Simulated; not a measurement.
System: 1T (CdI2-type) PtS2. Method: HSE06-D3(BJ) (PAW).

Rigid layers of the crystal as relaxed at this level are moved apart:

| run | k mesh | layer repeat (Å) | energy against free layers (meV/Å²) | gap on the mesh (eV) |
|---|---|---|---|---|
| 1 | 12×12×8 | 4.84 | -46.25 | 1.040 |
| 2 | 12×12×8 | 5.04 | -44.34 | 1.361 |
| 3 | 12×12×6 | 5.44 | -38.11 | 1.748 |
| 4 | 12×12×6 | 6.04 | -26.95 | 2.181 |
| 5 | 12×12×4 | 8.04 | -6.20 | 2.611 |

The lowest energy of these points lies at a layer repeat of 4.84 Å, the shortest one run. The layers still attract each other there, so the minimum of the curve lies at a shorter repeat.

Spin–orbit coupling is not included.

The program is an electronic-structure code.
